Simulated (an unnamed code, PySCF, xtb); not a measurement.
Protons, H atoms and electrons added to or taken from C=C(F)F. Isolated molecules, 0 K electronic values unless said otherwise. One relaxed conformer stands for each flexible species; it need not be the lowest. Strings in code marks are SMILES.

Quantity: bond dissociation enthalpy (X–H) at 298 K, in kJ/mol. HF references are unrestricted for open shells and restricted for singlets. Thermal and zero-point terms are GFN2-xTB rigid-rotor harmonic values (xtb).

Level 1: frozen-core MP2/cc-pVTZ // r2SCAN-D4/def2-TZVP (unnamed code)
Level 2: BP86/6-31G* // r2SCAN-D4/def2-TZVP (PySCF)
Level 3: PBE/6-31G* // r2SCAN-D4/def2-TZVP (PySCF)
Level 4: HF/cc-pVTZ // r2SCAN-D4/def2-TZVP (unnamed code)

```tsv
species	level 1	level 2	level 3	level 4
H atom removed from C1: `[CH]=C(F)F`	508.3	488.0	478.3	377.9
```
